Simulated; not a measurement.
**AlSiH (singlet): inputs that go wrong at a displaced geometry (v1)**

2 inputs are run for AlSiH (singlet) as typed; the log has to tell whether the result can be used and what must change.

The runs use an electronic-structure code, Gaussian basis; the settings change from run to run.

19 further runs of the same task are left out: 1 for a mislabelled method, 6 that didn't finish, 12 set aside as unsound or not needed.

### Step 1. The system

The geometry is a PBE0/def2-TZVP stationary point (not a proven minimum) with its atoms shifted at random (size 0.040 Å).

3 atoms, charge 0, spin multiplicity 1.

Atoms are counted from 1 here; the program's logs count them from 0.

Bond lengths: Si1–Al2 2.657 Å, Si1–H3 1.598 Å. Angles: Al2–Si1–H3 76.9°.

As a file:

```xyz
3
AlHSi
Si   -0.0004   -0.0590    1.2840
Al   -0.0013    0.0052   -1.3724
H     0.0467    1.5052    0.9592
```

### Step 2. Try 1

File in.yaml:

```yaml
crystal:
  periodic: [false, false, false]
  atoms:
    - {symbol: Si, position_ang: [-0.000446, -0.059018, 1.284043]}
    - {symbol: Al, position_ang: [-0.001279, 0.005205, -1.372411]}
    - {symbol: H, position_ang: [0.046685, 1.505172, 0.959166]}
basis:
  gaussian: {orbitals: 6-31G}
correlation: {method: sc_nevpt2, electrons: outside_noble_gas, active_space: {window: {electrons: 2, orbitals: 2}, states: [{multiplicity: 1, weights: [1, 1]}], root: 2}}
```

Run with:

```bash
$ dft run in.yaml --threads 1 --pin off --events-out ev --progress --plain --max-ram 2393MiB
```

Log:

```text
Error: the active space averages no state 2, counted from zero
```

Wall time 0.03 s (1 thread of Intel Xeon 6975P-C, shared host).

What is wrong: The run was refused. The root asked for lies beyond the states averaged. Cure: average more states or name a lower root.

### Step 3. Try 2

File in.yaml:

```yaml
crystal:
  periodic: [false, false, false]
  atoms:
    - {symbol: Si, position_ang: [-0.000446, -0.059018, 1.284043]}
    - {symbol: Al, position_ang: [-0.001279, 0.005205, -1.372411]}
    - {symbol: H, position_ang: [0.046685, 1.505172, 0.959166]}
basis:
  gaussian: {orbitals: 6-31G}
magnetization: {spin_polarized: false}
correlation: {method: sc_nevpt2, electrons: valence}
```

The command is unchanged.

Log:

```text
Error: this correlation method needs an active space: name one as the reference
```

Wall time 0.03 s (1 thread of Intel Xeon 6975P-C, shared host).

Diagnosis: The run was refused. This method needs an active space and has none. Cure: add an active_space block.

### Step 4. How the runs ended

| try | level | ended | cause | time |
| --- | --- | --- | --- | --- |
| 1 | NEVPT2(2,2)/6-31G | refused | the root asked for lies beyond the states averaged | 0.03 s |
| 2 | 'sc_nevpt2'/6-31G | refused | this method needs an active space and has none | 0.03 s |

2 refused.
